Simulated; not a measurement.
System: C$_{2}$H$_{4}$N, charge 0, doublet. C2H4N (SMILES C1C[N]1, doublet).
B3LYP-D3(BJ)/def2-TZVP minimum from the program:
```xyz
7

C     -0.0055    -0.3400     0.7380
N      0.0239     0.9117    -0.0030
C     -0.0125    -0.3447    -0.7357
H     -0.9209    -0.5404     1.2869
H     -0.9331    -0.5486    -1.2745
H      0.9033    -0.5884     1.2783
H      0.8910    -0.5965    -1.2831
```
Charge 0, spin multiplicity 2.

Total energies in aug-cc-pVDZ, 17 correlated electrons, 3 frozen orbitals. UHF or UKS for unpaired electrons; spin-orbit terms are left out. Cores are frozen in correlated methods. No relativity.

```
method    program  energy (Eh)  minus CCSDT(Q) (mEh)
--------  -------  -----------  --------------------
HF        unnamed   -132.44768                477.45
MP2       unnamed   -132.86992                 55.21
CCSD      unnamed   -132.90694                 18.18
CCSD(T)   unnamed   -132.92322                  1.90
CCSDT(Q)  unnamed   -132.92512                  0.00
```

Rough core times of the program's runs on a shared machine: CCSD(T) under 20 s, CCSDT(Q) 40 min.
